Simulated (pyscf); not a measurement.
**1,1-elimination: `[F][SiH2][SiH2][F]` -> `[F][SiH]` [singlet] + `[F][SiH3]`**

Gas phase, singlet surface, charge 0. Bonds broken: Si2–Si3, Si2–H5. Bonds formed: Si3–H5. Single points on ωB97X-D3(BJ)/def2-SVP structures (PySCF, gas phase). Correlated levels are frozen-core, on RHF or UHF. ΔMP2 is the change of the MP2 total energy from the triple- to the quadruple-zeta basis.

Transition state (Å):

```xyz
8

F      1.6734     0.8243    -0.3604
Si     0.0954     0.8560     0.0796
Si    -1.0479    -1.0231    -0.9541
F     -2.4771    -0.3102    -1.2727
H     -0.0955    -0.9078     0.3856
H      0.1477     0.8576     1.5863
H     -1.4835    -2.3776    -0.5186
H     -0.1208    -1.0885    -2.1068
```

One imaginary mode, 298i cm⁻¹; descent along it reached the two sides named, in the forms told below.

| bond | change | reactant side (Å) | saddle | product side |
|---|---|---|---|---|
| Si2–Si3 | breaks | 2.335 | 2.430 | 3.1 |
| Si2–H5 | breaks | 1.491 | 1.800 | 2.059 |
| Si3–H5 | forms | 3.2 | 1.648 | 1.514 |

Electronic energies relative to the reactant's lowest minimum found (kcal/mol):

```csv
level,barrier,reaction energy,reverse barrier
ωB97X-D3(BJ)/def2-TZVP,47.5,+49.9,-2.4
PBE/def2-TZVP,39.0,+44.2,-5.2
r²SCAN/def2-TZVP,42.4,+48.4,-6.0
B3LYP-D3(BJ)/def2-TZVP,44.2,+42.9,1.2
PBE0-D3(BJ)/def2-TZVP,43.3,+48.0,-4.7
M06-2X/def2-TZVP,44.8,+42.8,2.0
ωB97M-D3(BJ)/def2-TZVP,43.3,+40.3,3.0
HF/def2-TZVP,57.9,+40.1,17.8
MP2/def2-QZVPP,47.4,+45.3,2.1
CCSD/def2-TZVPP,47.7,+41.3,6.5
CCSD(T)/def2-TZVPP,45.9,+41.8,4.0
CCSD(T)/def2-TZVPP + ΔMP2(QZVPP),45.9,+42.8,3.2
```

With CCSD(T)/def2-TZVPP + ΔMP2(QZVPP) energies and thermal terms (ideal gas, 1 atm, RRHO with modes under 100 cm⁻¹ raised to 100, one conformer, R ln 2 for chiral ones without a mode under 150 cm⁻¹), in kcal/mol:

```json
[
 {"T (K)": "298", "ΔH‡": "44.4", "ΔG‡": "44.5", "ΔH": "+40.6", "ΔG": "+29.6"},
 {"T (K)": "600", "ΔH‡": "43.9", "ΔG‡": "44.8", "ΔH": "+39.8", "ΔG": "+18.7"},
 {"T (K)": "900", "ΔH‡": "43.4", "ΔG‡": "45.4", "ΔH": "+38.7", "ΔG": "+8.3"},
 {"T (K)": "1200", "ΔH‡": "42.9", "ΔG‡": "46.1", "ΔH": "+37.6", "ΔG": "-1.6"}
]
```

On the product side the descent ends in a complex (not fully relaxed), 4.9 kcal/mol under the separated species and 2.5 kcal/mol under the saddle at ωB97X-D3(BJ)/def2-TZVP. At ωB97X-D3(BJ)/def2-TZVP, PBE, r²SCAN and PBE0-D3(BJ) the saddle lies under the separated products, which points to a path from their complex (located at ωB97X-D3(BJ) alone), and parting the products costs more than the saddle. F–SiH₂–SiH₂–F lies 7.8 kcal/mol over its isomer F–SiH(F)–SiH₃ (electronic energy, ωB97M-D3(BJ)/def2-TZVP). This is the saddle that the search found; another between the same sides may lie lower. The CCSD(T) − MP2 part came from the unnamed code, without density fitting, on the same reference.
